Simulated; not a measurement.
What a trial cell of Zn3Rh relaxes into

Computed with DFT PBE, scalar-relativistic, plane waves, PAW. Cutoff 420 eV, Γ-centred k mesh, Gaussian smearing, no spin polarisation in the final step.

Zn3Rh was placed on the A15 structure type (Pm-3n, No. 223), with Rh in place of Si, Zn in place of Cr, at a guessed volume.

```yaml
crystal:
  lattice:
    - [4.79436, 0.00000, 0.00000]
    - [0.00000, 4.79436, 0.00000]
    - [0.00000, 0.00000, 4.79436]
  atoms:
    - { symbol: Zn, position: [0.00000, 0.50000, 0.25000] }
    - { symbol: Zn, position: [0.00000, 0.50000, 0.75000] }
    - { symbol: Zn, position: [0.25000, 0.00000, 0.50000] }
    - { symbol: Zn, position: [0.75000, 0.00000, 0.50000] }
    - { symbol: Zn, position: [0.50000, 0.75000, 0.00000] }
    - { symbol: Zn, position: [0.50000, 0.25000, 0.00000] }
    - { symbol: Rh, position: [0.00000, 0.00000, 0.00000] }
    - { symbol: Rh, position: [0.50000, 0.50000, 0.50000] }
```

Steps on the 4×4×4 mesh (8 atoms). 3 of 4 steps are shown, and the free energy counts from the last. Trial steps that were taken back and renewals of the plane-wave basis can be among the rows.

```tsv
step	ΔF (meV/atom)	V (Å³/atom)	P (GPa)
1	10.8	13.78	5.82
2	0.7	14.32	0.65
4	0.0	14.39	0.06
```

A final relaxation ran on a 8×8×8 mesh. The relaxed crystal, Pm-3n (No. 223):

```cif
data_structure
_symmetry_space_group_name_H-M 'Pm-3n'
_symmetry_Int_Tables_number 223
_cell_length_a 4.8670
_cell_length_b 4.8670
_cell_length_c 4.8670
_cell_angle_alpha 90.000
_cell_angle_beta 90.000
_cell_angle_gamma 90.000
_cell_volume 115.29
loop_
_atom_site_label
_atom_site_type_symbol
_atom_site_symmetry_multiplicity
_atom_site_Wyckoff_symbol
_atom_site_fract_x
_atom_site_fract_y
_atom_site_fract_z
_atom_site_occupancy
Zn1 Zn 6 c 0.00000 0.50000 0.25000 1
Rh1 Rh 2 a 0.00000 0.00000 0.00000 1
```

```
Volume per atom          : 14.41 Å³
Density                  : 8.61 g/cm³
Energy over the elements : -0.17 eV/atom
Gap on the 8×8×8 mesh    : 0 eV (a metal)
```

Formation energies are uncorrected and refer to the elements' standard structures at the same level.

The final run used a 8×8×8 mesh on its 8-atom cell and 0.10 eV smearing. For metals, differences of a few meV/atom aren't resolved.

A structure relaxed within its symmetry needn't be a true minimum.

Cost: 3 runs of about 1.3 core-minutes in all, on Intel Xeon Platinum 8488C (Sapphire Rapids) (shared hosts).